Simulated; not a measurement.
# Equilibrium volume per atom of Si (I4₁/amd, No. 141; start mp-92; another form than the element's usual one) at several levels of theory

No measured value is used here.

```
level (code)           value (Å³/atom)
---------------------  ---------------
LDA                     14.83
PBE                     15.37
PBEsol                  15.02
PBE-D4                  14.81
r²SCAN                  15.28
r²SCAN-D4               15.07
r²SCAN+rVV10            15.22
```

LDA, PBE, PBEsol, PBE-D4, r²SCAN, r²SCAN-D4, r²SCAN+rVV10: the relaxation could not lower the start's symmetry, so the cell can be a saddle point above a distorted one. The program's density-functional and Hartree–Fock values are scalar-relativistic unless marked +SOC, with PAW data made under PBE.

A start named mp-… is a Materials Project structure, which can be a computed phase never made.

The program is a quantum-chemistry and plane-wave code.
